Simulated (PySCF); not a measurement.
# C₅H₇F: NMR shifts at several levels of theory, part 2 of 2

PySCF 2.14.0. Atoms count from 0. The steps go on from the part before.

## 9. Nuclear shieldings: wB97X-D/pcSseg-1

Job settings and geometry (Å):

```
{"job": {"kind": "nmr", "xc": "wB97X-D", "basis": "pcSseg-1", "pop": false}, "charge": 0, "multiplicity": 1}
F      0.924373    -2.183676    -0.315221
C      0.681361    -0.969529     0.296185
C      1.251332     0.183299    -0.475675
C      0.366420     1.177495    -0.587267
C     -0.943661     0.844805     0.069014
C     -0.817495    -0.661014     0.349526
H      1.137885    -1.034809     1.302605
H      2.281685     0.190648    -0.837801
H      0.564220     2.140956    -1.064435
H     -1.812484     1.097180    -0.560757
H     -1.064816     1.425492     1.001460
H     -1.294740    -0.979701     1.286535
H     -1.273566    -1.236499    -0.471118
```

With the program's defaults for keys left out, this is: GIAO wB97X-D/pcSseg-1 NMR shielding, non-relativistic, gas phase.

The program printed:

```text
coarse grid: 10856 points
cycle   1  E = -294.3400410094  dE =  9.617e-01  |g| = 5.204e-01  |ddm| = 3.100e+00
cycle   2  E = -294.3456492474  dE = -5.608e-03  |g| = 5.702e-01  |ddm| = 7.095e-01
cycle   3  E = -294.3912607263  dE = -4.561e-02  |g| = 4.429e-02  |ddm| = 3.539e-01
cycle   4  E = -294.3916233263  dE = -3.626e-04  |g| = 2.172e-02  |ddm| = 4.977e-02
cycle   5  E = -294.3917358469  dE = -1.125e-04  |g| = 3.708e-03  |ddm| = 2.301e-02
cycle   6  E = -294.3917397296  dE = -3.883e-06  |g| = 9.388e-04  |ddm| = 5.263e-03
final grid: 105248 points
cycle   7  E = -294.4376852816  dE = -1.773e-04  |g| = 6.335e-03  |ddm| = 4.470e-02
cycle   8  E = -294.4376864171  dE = -1.136e-06  |g| = 6.643e-03  |ddm| = 1.087e-02
cycle   9  E = -294.4376925216  dE = -6.104e-06  |g| = 5.232e-04  |ddm| = 3.918e-03
cycle  10  E = -294.4376925881  dE = -6.652e-08  |g| = 2.425e-04  |ddm| = 1.095e-03
cycle  11  E = -294.4376926017  dE = -1.361e-08  |g| = 4.014e-05  |ddm| = 2.411e-04
cycle  12  E = -294.4376926022  dE = -5.642e-10  |g| = 1.436e-05  |ddm| = 8.906e-05
converged SCF energy = -294.4376926022

GIAO shielding tensors (ppm)
atom      isotropic    diamagn.    paramagn.     s11        s22        s33       span
  0 F      374.370     471.958     -97.587    345.984    374.414    402.713     56.729
  1 C       85.472     242.580    -157.108     44.152     79.491    132.773     88.621
  2 C       42.466     255.780    -213.314    -69.235     61.711    134.923    204.158
  3 C       40.243     255.577    -215.334    -76.364     50.342    146.751    223.115
  4 C      151.573     246.942     -95.369    131.804    151.021    171.894     40.090
  5 C      150.427     247.201     -96.774    122.144    156.683    172.452     50.308
  6 H       25.806      29.029      -3.223     22.896     26.267     28.256      5.360
  7 H       25.241      30.339      -5.098     23.569     25.026     27.129      3.559
  8 H       25.287      30.258      -4.971     23.769     25.083     27.010      3.241
  9 H       29.023      29.196      -0.173     24.799     26.973     35.297     10.498
 10 H       29.212      29.291      -0.079     25.215     27.044     35.379     10.163
 11 H       29.133      29.318      -0.185     25.098     27.694     34.607      9.509
 12 H       29.540      29.681      -0.141     25.289     28.716     34.615      9.327
```

Run time: 11 s. Hardware: 1 thread of Arm Neoverse V2, shared host; peak memory 0.73 GiB.

In short: δ C3 144.3, C2 142.1, C1 99.1, C5 34.1, H7 6.14, H8 6.09 ppm.

## 10. NMR shieldings: LC-wPBE/pcSseg-1

The job, as its differences from that of step 9:

```diff
@@ -1,2 +1,2 @@
-{"job": {"kind": "nmr", "xc": "wB97X-D", "basis": "pcSseg-1", "pop": false}, "charge": 0, "multiplicity": 1}
+{"job": {"kind": "nmr", "xc": "LC-wPBE", "basis": "pcSseg-1", "pop": false}, "charge": 0, "multiplicity": 1}
 F      0.924373    -2.183676    -0.315221
```

With the program's defaults for keys left out, this is: GIAO LC-wPBE/pcSseg-1 NMR shielding, non-relativistic, gas phase.

The program printed:

```text
coarse grid: 10856 points
cycle   1  E = -294.2387783603  dE =  1.094e+00  |g| = 5.441e-01  |ddm| = 3.072e+00
cycle   2  E = -294.2534727688  dE = -1.469e-02  |g| = 5.680e-01  |ddm| = 6.947e-01
cycle   3  E = -294.2978173514  dE = -4.434e-02  |g| = 4.510e-02  |ddm| = 3.400e-01
cycle   4  E = -294.2983106375  dE = -4.933e-04  |g| = 1.918e-02  |ddm| = 6.092e-02
cycle   5  E = -294.2984033914  dE = -9.275e-05  |g| = 4.627e-03  |ddm| = 2.387e-02
cycle   6  E = -294.2984095007  dE = -6.109e-06  |g| = 9.195e-04  |ddm| = 5.890e-03
final grid: 105248 points
cycle   7  E = -294.3539713020  dE = -4.945e-05  |g| = 9.633e-03  |ddm| = 3.152e-02
cycle   8  E = -294.3539690456  dE =  2.256e-06  |g| = 1.070e-02  |ddm| = 1.267e-02
cycle   9  E = -294.3539846335  dE = -1.559e-05  |g| = 3.787e-04  |ddm| = 5.615e-03
cycle  10  E = -294.3539846967  dE = -6.314e-08  |g| = 2.045e-04  |ddm| = 5.142e-04
cycle  11  E = -294.3539846959  dE =  7.283e-10  |g| = 2.398e-05  |ddm| = 1.721e-04
converged SCF energy = -294.3539846959

GIAO shielding tensors (ppm)
atom      isotropic    diamagn.    paramagn.     s11        s22        s33       span
  0 F      382.691     471.586     -88.895    356.917    380.729    410.429     53.512
  1 C       89.993     242.158    -152.165     48.248     82.758    138.971     90.724
  2 C       42.883     255.407    -212.525    -74.709     64.325    139.032    213.741
  3 C       40.562     255.126    -214.565    -82.571     52.657    151.598    234.169
  4 C      157.187     246.208     -89.021    137.353    157.006    177.201     39.847
  5 C      155.016     246.684     -91.668    126.307    161.055    177.685     51.378
  6 H       25.816      28.998      -3.182     22.807     26.204     28.436      5.629
  7 H       25.126      30.277      -5.151     23.374     24.822     27.183      3.809
  8 H       25.165      30.178      -5.013     23.573     24.884     27.039      3.466
  9 H       29.031      29.141      -0.110     24.657     26.877     35.560     10.904
 10 H       29.235      29.167       0.068     25.100     26.975     35.631     10.531
 11 H       29.076      29.270      -0.193     24.868     27.556     34.804      9.936
 12 H       29.444      29.524      -0.080     25.083     28.546     34.702      9.619
```

Run time: 15 s. Hardware: 1 thread of Arm Neoverse V2, shared host; peak memory 0.73 GiB.

Key values: δ C3 148.0, C2 145.7, C1 98.6, C5 33.5, H7 6.20, H8 6.16 ppm.

## 11. Nuclear shieldings: PBE0/STO-3G

The job, as its differences from that of step 10:

```diff
@@ -1,2 +1,2 @@
-{"job": {"kind": "nmr", "xc": "LC-wPBE", "basis": "pcSseg-1", "pop": false}, "charge": 0, "multiplicity": 1}
+{"job": {"kind": "nmr", "xc": "PBE0", "basis": "STO-3G", "pop": true}, "charge": 0, "multiplicity": 1}
 F      0.924373    -2.183676    -0.315221
```

Method: GIAO PBE0/STO-3G NMR shielding, non-relativistic, gas phase.

The program printed:

```text
coarse grid: 10856 points
cycle   1  E = -290.4489322010  dE =  8.221e-01  |g| = 3.652e-01  |ddm| = 4.613e+00
cycle   2  E = -290.4642853579  dE = -1.535e-02  |g| = 3.494e-01  |ddm| = 1.047e+00
cycle   3  E = -290.5019103408  dE = -3.762e-02  |g| = 3.274e-02  |ddm| = 4.794e-01
cycle   4  E = -290.5021630289  dE = -2.527e-04  |g| = 1.873e-02  |ddm| = 6.306e-02
cycle   5  E = -290.5022488649  dE = -8.584e-05  |g| = 8.158e-03  |ddm| = 3.043e-02
cycle   6  E = -290.5022697186  dE = -2.085e-05  |g| = 6.423e-04  |ddm| = 1.043e-02
cycle   7  E = -290.5022698484  dE = -1.298e-07  |g| = 9.195e-05  |ddm| = 9.869e-04
final grid: 105248 points
cycle   8  E = -290.4738473444  dE = -7.860e-06  |g| = 4.082e-03  |ddm| = 1.353e-02
cycle   9  E = -290.4738484116  dE = -1.067e-06  |g| = 3.689e-03  |ddm| = 1.053e-02
cycle  10  E = -290.4738527245  dE = -4.313e-06  |g| = 2.383e-04  |ddm| = 4.998e-03
cycle  11  E = -290.4738527399  dE = -1.532e-08  |g| = 9.356e-05  |ddm| = 3.835e-04
cycle  12  E = -290.4738527423  dE = -2.480e-09  |g| = 2.437e-05  |ddm| = 1.368e-04
cycle  13  E = -290.4738527425  dE = -1.851e-10  |g| = 3.890e-06  |ddm| = 3.410e-05
converged SCF energy = -290.4738527425

GIAO shielding tensors (ppm)
atom      isotropic    diamagn.    paramagn.     s11        s22        s33       span
  0 F      422.609     453.152     -30.544    398.216    423.450    446.161     47.945
  1 C      161.128     249.061     -87.933    128.964    158.013    196.407     67.444
  2 C      121.776     255.577    -133.801     36.480    134.430    194.418    157.937
  3 C      119.461     254.674    -135.214     32.547    130.290    195.545    162.998
  4 C      198.980     245.333     -46.353    179.530    200.888    216.523     36.993
  5 C      201.718     245.538     -43.820    179.102    206.537    219.514     40.411
  6 H       29.674      30.490      -0.815     26.129     27.440     35.454      9.325
  7 H       27.135      30.394      -3.259     25.099     26.679     29.629      4.530
  8 H       27.215      30.228      -3.013     25.314     26.323     30.007      4.693
  9 H       30.776      30.035       0.741     25.701     27.710     38.917     13.216
 10 H       30.889      30.451       0.438     26.044     27.886     38.737     12.693
 11 H       30.937      30.488       0.449     25.552     28.364     38.895     13.343
 12 H       31.097      31.175      -0.078     25.766     29.307     38.217     12.451
```

It took 2.5 s on 1 thread of Arm Neoverse V2, shared host; peak memory 0.44 GiB.

In short: δ C3 115.2, C2 112.9, C1 73.6, C4 35.7, H7 5.47, H8 5.39 ppm.

## 12. NMR shieldings: PBE0/6-31G

The job, as its differences from that of step 11:

```diff
@@ -1,2 +1,2 @@
-{"job": {"kind": "nmr", "xc": "PBE0", "basis": "STO-3G", "pop": true}, "charge": 0, "multiplicity": 1}
+{"job": {"kind": "nmr", "xc": "PBE0", "basis": "6-31G", "pop": true}, "charge": 0, "multiplicity": 1}
 F      0.924373    -2.183676    -0.315221
```

Level: GIAO PBE0/6-31G NMR shielding, non-relativistic, gas phase.

The program printed:

```text
coarse grid: 10856 points
cycle   1  E = -294.1433136950  dE =  8.091e-01  |g| = 5.178e-01  |ddm| = 3.266e+00
cycle   2  E = -294.1185575544  dE =  2.476e-02  |g| = 6.783e-01  |ddm| = 1.233e+00
cycle   3  E = -294.1982502004  dE = -7.969e-02  |g| = 5.653e-02  |ddm| = 6.992e-01
cycle   4  E = -294.1989483829  dE = -6.982e-04  |g| = 2.097e-02  |ddm| = 8.873e-02
cycle   5  E = -294.1990506859  dE = -1.023e-04  |g| = 4.538e-03  |ddm| = 2.791e-02
cycle   6  E = -294.1990555998  dE = -4.914e-06  |g| = 1.348e-03  |ddm| = 5.164e-03
final grid: 105248 points
cycle   7  E = -294.1624430744  dE = -1.570e-05  |g| = 7.771e-03  |ddm| = 1.985e-02
cycle   8  E = -294.1624321570  dE =  1.092e-05  |g| = 1.076e-02  |ddm| = 1.986e-02
cycle   9  E = -294.1624575714  dE = -2.541e-05  |g| = 1.097e-03  |ddm| = 1.160e-02
cycle  10  E = -294.1624578526  dE = -2.812e-07  |g| = 2.039e-04  |ddm| = 1.203e-03
cycle  11  E = -294.1624578614  dE = -8.803e-09  |g| = 1.018e-04  |ddm| = 3.159e-04
cycle  12  E = -294.1624578638  dE = -2.396e-09  |g| = 9.041e-06  |ddm| = 1.114e-04
cycle  13  E = -294.1624578638  dE = -1.671e-11  |g| = 3.920e-06  |ddm| = 1.401e-05
converged SCF energy = -294.1624578638

GIAO shielding tensors (ppm)
atom      isotropic    diamagn.    paramagn.     s11        s22        s33       span
  0 F      382.606     469.139     -86.533    354.960    383.740    409.117     54.157
  1 C      104.760     242.499    -137.739     65.333    100.188    148.759     83.426
  2 C       67.540     256.255    -188.715    -28.682     81.989    149.313    177.995
  3 C       65.785     255.288    -189.503    -34.045     70.912    160.489    194.533
  4 C      166.922     246.392     -79.470    146.535    166.742    187.488     40.952
  5 C      165.374     246.072     -80.698    136.443    172.029    187.650     51.207
  6 H       26.891      29.065      -2.174     23.882     26.745     30.048      6.166
  7 H       26.398      28.850      -2.452     25.275     25.981     27.937      2.662
  8 H       26.481      28.689      -2.208     25.247     26.262     27.933      2.686
  9 H       30.126      29.610       0.516     25.597     28.167     36.615     11.019
 10 H       30.266      29.608       0.658     26.100     28.074     36.624     10.524
 11 H       30.336      29.979       0.357     26.125     28.988     35.895      9.770
 12 H       30.509      30.080       0.429     25.926     29.607     35.994     10.067
```

It took 4.7 s on 1 thread of Arm Neoverse V2, shared host; peak memory 0.46 GiB.

In short: δ C3 133.8, C2 132.0, C1 94.8, C5 34.2, H7 6.21, H8 6.13 ppm.

## 13. Run by run: NMR shifts

Shifts (ppm) of some atoms, chosen among heavy atoms and hydrogens apart, with basis size and wall time:

```tsv
run	C3	C2	C1	C4	H8	H6	F0	functions	time
PBE0/pcSseg-1	143.6	141.4	99.5	33.8	6.10	5.66	-192.3	137	9.1 s
mPW1PW91/pcSseg-1	143.6	141.4	99.4	33.9	6.08	5.64	-192.0	137	9.2 s
WP04/pcSseg-1	142.5	140.0	102.6	35.8	5.80	5.45	-188.7	137	9.2 s
B97-2/pcSseg-1	140.2	138.1	98.4	33.9	6.04	5.64	-190.8	137	9.2 s
BHandHLYP/pcSseg-1	145.4	142.5	96.4	32.0	6.08	5.45	-177.7	137	8.8 s
CAM-B3LYP/pcSseg-1	146.6	144.3	100.5	33.0	6.07	5.61	-184.3	137	12 s
wB97X-D/pcSseg-1	144.3	142.1	99.1	33.0	6.09	5.57	-187.2	137	11 s
LC-wPBE/pcSseg-1	148.0	145.7	98.6	31.4	6.16	5.51	-176.8	137	15 s
PBE0/STO-3G	115.2	112.9	73.6	35.7	5.39	2.93	-118.2	37	2.5 s
PBE0/6-31G	133.8	132.0	94.8	32.6	6.13	5.72	-205.2	68	4.7 s
```

## 14. Results

This closing draws on all 2 parts.

```
                                quantity                                             value
                             point group                                                C1
    rotational constants (main isotopes)                              6.98, 3.26, 2.42 GHz
  13C shifts against TMS (PBE0/pcSseg-1)                143.6, 141.4, 99.5, 33.9, 33.8 ppm
   1H shifts against TMS (PBE0/pcSseg-1)      6.15, 6.10, 5.66, 2.43, 2.26, 2.25, 1.82 ppm
19F shifts against CFCl3 (PBE0/pcSseg-1)                                        -192.3 ppm
                range of the shift of F0                              -205.2 to -118.2 ppm
           property runs in this session  10, of which 0 failed and 1 gave unsound results
```

In words: Single values in the summary come from the first run of each kind that ended normally (PBE0/pcSseg-1), which need not be the best level. Over 5 steps the energy fell by 0.175 eV; of the close pairs, C2–C3 changed most, 1.284 to 1.336 Å. At PBE0/pcSseg-1: The largest span, 219 ppm, is at C3, where the paramagnetic term is -214 ppm. In ppm, F0 moves most: its shift spreads over 87.0 ppm, from -205.2 (PBE0/6-31G) to -118.2 (PBE0/STO-3G). A minimal basis is unusable for shieldings, so that end is no result.
